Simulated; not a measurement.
in.yaml

```yaml
crystal:
  periodic: [false, false, false]
  atoms:
    - {symbol: Ge, position_ang: [0.061278, 0.035838, 1.241151]}
    - {symbol: As, position_ang: [-0.035412, -0.013514, -1.181091]}
    - {symbol: H, position_ang: [0.029752, -1.582030, 1.266154]}
    - {symbol: H, position_ang: [-0.987666, -1.108193, -1.391012]}
    - {symbol: H, position_ang: [-0.826025, 1.112019, -1.529954]}
basis:
  gaussian: {orbitals: STO-3G}
magnetization: {spin_polarized: false}
hamiltonian: {xc: hf, pseudopotentials: {relativity: none}}
output: {orbitals: {seedname: orbitals}}
```

```sh
$ dft run in.yaml --threads 1 --pin off --events-out ev --progress --plain --max-ram 2393MiB
```

The program prints:

```
396 factors; integrals over basis functions are off by at most 1.9e-5 eV
mean field evaluation 1: about -115994.4824 eV, gradient 7.6e0 eV
mean field evaluation 2: about -115994.4882 eV, gradient 7.6e0 eV
mean field evaluation 4: about -115994.8181 eV, gradient 5.7e-1 eV
mean field evaluation 8: about -115994.8210 eV, gradient 1.3e-5 eV
mean field -115994.82104610 eV, -4262.7310493307 hartree, gradient 1.3e-5 eV, S^2 0.000000; 0 other end points of the search recorded, 0 dependent functions left out
reference -115994.82104610 eV, -4262.7310493307 hartree; 34, 34 occupied and 5, 5 virtual orbitals, 396 factors
Total energy: -115994.82104610 eV, -4262.7310493307 hartree
```

Ran on 1 thread of Arm Neoverse V2, shared host: 0.24 s wall, 0.07 GiB peak host memory.
